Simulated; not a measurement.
Born–Oppenheimer molecular dynamics of CH5B (7 atoms, charge 0, multiplicity 1). It starts from a relaxed structure.

Theory: RKS r2SCAN-D4/def2-SVP.

| Item | Value |
| --- | --- |
| ensemble | NVE (velocity Verlet) |
| time step | 1 fs |
| steps asked | 139 |
| starting velocities drawn for | 1500 K |
| seed | 459992 |

Frames 1 fs apart, positions in Å, forces in eV/Å.

Velocities at 60 fs (Å/ps):

```
B 2.93 4.57 -1.08
C 4.79 -1.14 -0.65
H -31.27 29.25 16.37
H 14.69 -27.43 11.74
H -28.44 -8.11 -15.10
H -17.67 -7.33 23.17
H -25.79 -21.80 -16.82
```

```xyz
7
Properties=species:S:1:pos:R:3:forces:R:3 time_fs=60 energy_less_start_eV=0.623 T=587
B 0.039 -0.036 0.029 -4.70 -0.27 -0.29
C -0.022 -0.049 1.558 -1.30 -0.48 2.28
H -1.109 -0.206 2.048 2.42 0.17 -1.07
H 0.694 -0.804 1.989 -0.53 0.06 -0.27
H 0.419 0.861 2.027 -0.20 0.01 -0.37
H 0.887 0.337 -0.614 1.97 0.40 -1.16
H -1.173 -0.239 -0.602 2.34 0.11 0.89
7
Properties=species:S:1:pos:R:3:forces:R:3 time_fs=61 energy_less_start_eV=0.815 T=307
B 0.040 -0.031 0.028 -5.38 -0.74 0.09
C -0.018 -0.051 1.558 -1.67 -1.38 2.30
H -1.129 -0.176 2.059 2.74 -0.02 -1.25
H 0.707 -0.831 1.999 -0.99 0.62 -0.51
H 0.389 0.853 2.010 0.28 0.62 -0.01
H 0.879 0.332 -0.597 2.52 0.67 -1.61
H -1.188 -0.260 -0.615 2.51 0.23 0.98
7
Properties=species:S:1:pos:R:3:forces:R:3 time_fs=62 energy_less_start_eV=0.770 T=374
B 0.036 -0.027 0.027 -4.92 -0.79 -0.10
C -0.015 -0.053 1.560 -1.77 -1.91 2.03
H -1.122 -0.146 2.059 2.59 -0.25 -1.21
H 0.709 -0.852 2.005 -1.18 0.95 -0.62
H 0.362 0.851 1.993 0.69 1.13 0.29
H 0.895 0.333 -0.594 2.15 0.55 -1.36
H -1.179 -0.280 -0.618 2.45 0.32 0.97
7
Properties=species:S:1:pos:R:3:forces:R:3 time_fs=63 energy_less_start_eV=0.515 T=750
B 0.028 -0.024 0.025 -3.54 -0.54 -0.64
C -0.013 -0.057 1.564 -1.45 -1.75 1.59
H -1.091 -0.119 2.046 1.95 -0.49 -0.96
H 0.701 -0.865 2.005 -1.13 1.04 -0.57
H 0.342 0.860 1.979 0.90 1.21 0.36
H 0.931 0.339 -0.605 1.10 0.17 -0.63
H -1.146 -0.295 -0.612 2.17 0.37 0.85
7
Properties=species:S:1:pos:R:3:forces:R:3 time_fs=64 energy_less_start_eV=0.244 T=1143
B 0.016 -0.022 0.024 -1.70 -0.20 -0.97
C -0.013 -0.063 1.569 -0.49 -0.82 0.88
H -1.041 -0.096 2.025 0.63 -0.72 -0.40
H 0.681 -0.867 1.999 -0.83 0.86 -0.38
H 0.331 0.880 1.968 0.91 0.76 0.21
H 0.979 0.347 -0.622 -0.05 -0.21 0.12
H -1.092 -0.308 -0.598 1.52 0.33 0.54
7
Properties=species:S:1:pos:R:3:forces:R:3 time_fs=65 energy_less_start_eV=0.198 T=1202
B 0.003 -0.019 0.021 0.42 0.18 -0.72
C -0.013 -0.069 1.575 1.11 0.64 -0.26
H -0.985 -0.080 1.999 -1.45 -0.87 0.50
H 0.654 -0.861 1.989 -0.26 0.37 -0.05
H 0.328 0.908 1.960 0.77 0.01 -0.04
H 1.025 0.353 -0.638 -0.94 -0.45 0.65
H -1.024 -0.317 -0.578 0.36 0.12 -0.08
7
Properties=species:S:1:pos:R:3:forces:R:3 time_fs=66 energy_less_start_eV=0.464 T=817
B -0.010 -0.017 0.018 2.77 0.63 0.15
C -0.012 -0.074 1.580 2.61 2.21 -1.62
H -0.943 -0.072 1.979 -3.60 -0.88 1.43
H 0.624 -0.851 1.979 0.49 -0.37 0.39
H 0.332 0.935 1.950 0.58 -0.71 -0.22
H 1.062 0.355 -0.647 -1.51 -0.55 0.95
H -0.952 -0.326 -0.559 -1.34 -0.32 -1.07
7
Properties=species:S:1:pos:R:3:forces:R:3 time_fs=67 energy_less_start_eV=0.764 T=391
B -0.020 -0.013 0.015 4.85 1.10 1.27
C -0.009 -0.078 1.585 2.44 3.47 -2.32
H -0.935 -0.073 1.972 -4.04 -0.80 1.63
H 0.599 -0.845 1.973 1.18 -1.12 0.78
H 0.342 0.956 1.939 0.40 -1.22 -0.28
H 1.086 0.351 -0.647 -1.79 -0.54 1.05
H -0.893 -0.337 -0.551 -3.04 -0.89 -2.14
7
Properties=species:S:1:pos:R:3:forces:R:3 time_fs=68 energy_less_start_eV=0.741 T=419
B -0.026 -0.009 0.013 5.50 1.14 1.75
C -0.004 -0.079 1.587 0.50 3.91 -1.93
H -0.966 -0.082 1.981 -2.32 -0.67 0.97
H 0.585 -0.850 1.974 1.43 -1.39 0.89
H 0.356 0.965 1.925 0.26 -1.43 -0.21
H 1.092 0.342 -0.638 -1.82 -0.44 1.02
H -0.863 -0.357 -0.563 -3.55 -1.13 -2.49
7
Properties=species:S:1:pos:R:3:forces:R:3 time_fs=69 energy_less_start_eV=0.463 T=813
B -0.027 -0.004 0.012 4.31 0.45 1.18
C 0.001 -0.077 1.588 -1.41 3.22 -1.01
H -1.019 -0.097 1.999 -0.05 -0.47 0.11
H 0.584 -0.868 1.984 1.06 -0.91 0.61
H 0.372 0.960 1.909 0.18 -1.31 -0.03
H 1.080 0.329 -0.618 -1.60 -0.26 0.86
H -0.868 -0.387 -0.599 -2.48 -0.71 -1.72
7
Properties=species:S:1:pos:R:3:forces:R:3 time_fs=70 energy_less_start_eV=0.276 T=1089
B -0.024 0.001 0.013 2.24 -0.63 0.24
C 0.005 -0.072 1.588 -2.44 1.71 -0.16
H -1.073 -0.116 2.018 1.56 -0.23 -0.48
H 0.594 -0.895 2.000 0.36 -0.01 0.09
H 0.390 0.943 1.893 0.20 -0.86 0.24
H 1.053 0.314 -0.591 -1.08 -0.01 0.53
H -0.895 -0.425 -0.651 -0.86 0.03 -0.45
7
Properties=species:S:1:pos:R:3:forces:R:3 time_fs=71 energy_less_start_eV=0.345 T=995
B -0.019 0.006 0.013 0.17 -1.64 -0.29
C 0.007 -0.066 1.587 -2.86 -0.03 0.32
H -1.112 -0.138 2.033 2.43 0.02 -0.77
H 0.608 -0.921 2.016 -0.27 0.83 -0.42
H 0.410 0.918 1.879 0.32 -0.16 0.56
H 1.016 0.298 -0.558 -0.20 0.31 0.00
H -0.931 -0.462 -0.708 0.41 0.66 0.60
```

Of the whole run (139 fs, mean temperature of the second half 746 K): The conserved energy wandered by up to 7.1 meV per atom (net 4.4 meV per atom), which is poor conservation. Over the second half the temperature averaged 0.50 of the 1500 K drawn at the start: a run that starts near a minimum puts about half its kinetic energy into the potential. A run of 0.14 ps of so small a system gives no equilibrium averages.

Time of the run: 2.9 min on 1 thread of Arm Neoverse V2, with other jobs on the host, peak memory 0.095 GiB.
